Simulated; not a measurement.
Compare A (`CCCC#N`) with its isomer B (`C#CCCN`).

Calculated with an electronic-structure code (gas phase, PBE0-D4/def2-TZVP geometries, no zero-point term in ΔE). CCSD(T)/CBS adds triple-zeta CCSD(T) − MP2 to the extrapolated MP2 energy (def2 sets, frozen cores). DFT in def2-TZVPP. B3LYP here is the variant with VWN-RPA as its local correlation; programs differ in this. Each species was taken in one conformer, which may not be the lowest.

Problem. Which isomer does CCSD(T)/CBS put lower? Give the gap. (An estimate is asked.)

Solution. Computed: A, by 39.5 kcal/mol.

Problem. Give E(B) − E(A) in kcal/mol with PBE0-D4, B2PLYP, CCSD/def2-TZVPP, r2SCAN-D4, PBE-D4, B3LYP, HF/def2-TZVPP. (Estimate.)

Solution. The program gave: PBE0-D4 39.8, B2PLYP 41.1, CCSD/def2-TZVPP 41.9, r2SCAN-D4 40.6, PBE-D4 39.6, B3LYP 40.1, HF/def2-TZVPP 43.1. None reverses the order clearly.

Largest T1 diagnostic: 0.011.

In def2-TZVPP, CCSD(T) changes the Hartree–Fock value by −1.4 kcal/mol (the triples alone add −0.1 kcal/mol) and MP2 changes it by −1.2 kcal/mol.

Wall-clock times of runs on species here (12 atoms): PBE-D4/def2-TZVPP single point (2 runs), 2.6 to 3.8 s each; CCSD(T)/def2-TZVPP single point (2 runs), 2.7 to 3.6 min each. They ran on 4 threads of Arm Neoverse N1 or Arm Neoverse V1. The hosts were shared, and the program was a development build.
